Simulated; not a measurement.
The input, for the program:

```yaml
crystal:
  periodic: [false, false, false]
  atoms:
    - {symbol: Hf, position_ang: [0.000000, -0.257744, 1.711606]}
    - {symbol: O, position_ang: [0.000000, -0.360612, -0.927017]}
    - {symbol: H, position_ang: [0.000000, 0.618356, -0.784589]}
basis:
  gaussian: {orbitals: def2-TZVPP}
magnetization: {spin_polarized: true, initial_magnetization: 5}
hamiltonian: {xc: {name: r2SCAN}}
output: {forces: true}
```

```sh
$ dft run in.yaml --threads 2 --pin off --events-out ev --progress --plain --max-ram 24576MiB --backend cuda --devices 0, --max-vram 18GiB
```

The program prints:

```
568 factors; their error is unknown
mean field evaluation 1: about -3361.0423 eV, gradient 2.1e1 eV
mean field evaluation 2: about -3360.2587 eV, gradient 2.5e1 eV
mean field evaluation 4: about -3362.9706 eV, gradient 1.9e0 eV
mean field evaluation 8: about -3362.9993 eV, gradient 1.6e-1 eV
mean field evaluation 16: about -3362.9925 eV, gradient 1.3e-2 eV
mean field evaluation 32: about -3362.9925 eV, gradient 1.6e-5 eV
mean field evaluation 64: about -3362.9872 eV, gradient 7.9e-1 eV
mean field evaluation 96: about -3362.9865 eV, gradient 4.1e-6 eV
mean field evaluation 128: about -3362.5700 eV, gradient 5.2e-1 eV
mean field evaluation 160: about -3360.9470 eV, gradient 7.3e0 eV
mean field evaluation 192: about -3362.9708 eV, gradient 2.7e-1 eV
mean field -3362.99253982 eV, -123.5876963203 hartree, gradient 7.2e-10 eV, S^2 8.756342; 17 other end points of the search recorded, 0 dependent functions left out
the calculation of the forces begins
reference -3362.99255884 eV, -123.5876970191 hartree; 13, 8 occupied and 88, 93 virtual orbitals, 568 factors
Total energy: -3362.99255884 eV, -123.5876970191 hartree
Atom 0 at     0.000000    -0.257744     1.711606 Å, force     0.000000     0.014103     0.019129 eV/Å
Atom 1 at     0.000000    -0.360612    -0.927017 Å, force    -0.000000    -0.097614    -0.067281 eV/Å
Atom 2 at     0.000000     0.618356    -0.784589 Å, force    -0.000000     0.083511     0.048151 eV/Å
Dipole moment:     0.000000     0.049584    -0.134562 e Å
```

Forces (eV/Å):
```
Hf   0.000  0.014  0.019
O    0.000 -0.098 -0.067
H    0.000  0.084  0.048
```

Ran on 2 threads of AMD EPYC 7R13 with a shared H100 80 GB, shared host: 31 s wall, 0.82 GiB peak host memory.
